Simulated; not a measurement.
# Rock-salt MgSe

All values below come from PBE-D4 (plane waves, PAW).

Numerical settings: plane-wave cutoff 500 eV, 10×10×10 k mesh, gaussian smearing 0.02 eV, scalar-relativistic PAW data made under PBE.

Cell (relaxed at this level):

```
MgSe
1.0
    0.00000     2.72110     2.72110
    2.72110     0.00000     2.72110
    2.72110     2.72110     0.00000
Mg Se
1 1
Cartesian
  0.00000   0.00000   0.00000
  2.72110   2.72110   2.72110
```

| Item | Value |
|---|---|
| band gap | 1.83 eV (on the SCF k mesh) |

Spin–orbit coupling is not included.

Computed values are for the static lattice.

Cost on a shared machine: roughly 10 core-seconds.

The program is a quantum-chemistry and plane-wave code.
